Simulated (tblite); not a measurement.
Compound: C4H6NP.
Atom-mapped SMILES: `[CH3:1][c:2]1[nH:3][cH:4][cH:5][p:6]1` (hydrogens: H7, H8, H9 on C1; H10 on N3; H11 on C4; H12 on C5)

Computed with GFN2-xTB (tblite), gas phase: L-BFGS steps from a force-field or distance-geometry start until the largest atomic force falls under 0.01 eV/Å.

Step 0: E = -463.3352 eV
```
atom  x, y, z in Å  |  force x, y, z in eV/Å
C1     -2.0189    0.0147   -0.0487    0.042   0.211  -0.358
C2     -0.5367    0.2142   -0.0575    0.390   0.051  -0.013
N3      0.3811   -0.7560    0.1383   -3.363  -3.628   0.488
C4      1.6303   -0.4126    0.0975    4.374  -0.735   0.313
C5      1.9366    0.8925   -0.1025   -1.496   0.496  -0.200
P6      0.3035    1.6778   -0.2809    1.216   1.775  -0.265
H7     -2.3043   -1.0367    0.1413    0.153   0.591  -0.074
H8     -2.4161    0.3455   -1.0429    0.106  -0.352   0.896
H9     -2.4155    0.6832    0.7342   -0.185  -0.449  -0.395
H10     0.0405   -1.7668    0.3039    0.845   1.803  -0.299
H11     2.4472   -1.1650    0.2481   -1.026   0.418  -0.109
H12     2.9534    1.3085   -0.1568   -1.055  -0.180   0.017
```

Step 1: E = -463.6240 eV
```
atom  x, y, z in Å  |  force x, y, z in eV/Å
C1     -2.0183    0.0177   -0.0538    0.289   0.206  -0.044
C2     -0.5311    0.2149   -0.0577    0.566   0.043  -0.016
N3      0.3330   -0.8078    0.1452    2.117   1.407  -0.264
C4      1.6928   -0.4231    0.1020   -1.868  -0.218   0.085
C5      1.9152    0.8996   -0.1054   -0.613  -0.283  -0.035
P6      0.3208    1.7032   -0.2847    0.414   0.567  -0.087
H7     -2.3021   -1.0282    0.1402    0.140   0.440  -0.065
H8     -2.4146    0.3404   -1.0301   -0.027  -0.183   0.442
H9     -2.4181    0.6768    0.7286   -0.197  -0.311  -0.281
H10     0.0526   -1.7411    0.2996   -0.226  -0.928   0.144
H11     2.4326   -1.1590    0.2466    0.439  -0.697   0.126
H12     2.9383    1.3059   -0.1565   -1.033  -0.044  -0.004
```

Step 2: E = -463.7222 eV
```
atom  x, y, z in Å  |  force x, y, z in eV/Å
C1     -2.0150    0.0202   -0.0547    0.438   0.092   0.040
C2     -0.5244    0.2154   -0.0579    0.500   0.297  -0.058
N3      0.3519   -0.7971    0.1430    0.653   0.067  -0.055
C4      1.6780   -0.4264    0.1033   -0.509  -0.290   0.110
C5      1.9065    0.8971   -0.1060   -0.489  -0.177  -0.039
P6      0.3270    1.7117   -0.2860    0.274   0.364  -0.060
H7     -2.3004   -1.0227    0.1394    0.142   0.340  -0.049
H8     -2.4147    0.3380   -1.0241   -0.051  -0.114   0.261
H9     -2.4205    0.6728    0.7250   -0.187  -0.220  -0.191
H10     0.0512   -1.7489    0.3008    0.092   0.005  -0.009
H11     2.4361   -1.1661    0.2478    0.068  -0.322   0.055
H12     2.9256    1.3052   -0.1565   -0.930  -0.040  -0.004
```

Task: Estimate the geometry and energy of step 3. (The exact step hangs on the optimiser's Hessian estimate; all steps are aligned on step 2, rigid shifts and turns removed.)

Result: E = -463.7827 eV, largest force 0.719 eV/Å
```
atom  x, y, z in Å  |  force x, y, z in eV/Å
C1     -2.0032    0.0238   -0.0547    0.494   0.074   0.068
C2     -0.5092    0.2229   -0.0594    0.335   0.193  -0.030
N3      0.3697   -0.7970    0.1415   -0.705  -0.135  -0.032
C4      1.6668   -0.4358    0.1069    0.671  -0.051   0.060
C5      1.8891    0.8926   -0.1075   -0.250  -0.276   0.008
P6      0.3378    1.7265   -0.2884    0.026   0.061  -0.021
H7     -2.2961   -1.0114    0.1378    0.181   0.125  -0.010
H8     -2.4159    0.3337   -1.0141   -0.035  -0.028   0.041
H9     -2.4262    0.6653    0.7184   -0.131  -0.082  -0.050
H10     0.0542   -1.7490    0.3005    0.133   0.175  -0.038
H11     2.4375   -1.1760    0.2494   -0.105  -0.089   0.017
H12     2.8967    1.3037   -0.1566   -0.613   0.032  -0.013
```

The energy changes by -0.0605 eV. The first-order estimate −F·Δx gives -0.0961 eV and the mean of the old and new forces, exact on a quadratic surface, -0.0598 eV. The step makes an angle of 9° with the force vector and moves no atom by more than 0.029 Å.

The cost below is that of the whole relaxation. On an Intel Xeon 6975P-C with one thread (shared host), this took under 0.1 s of wall time.
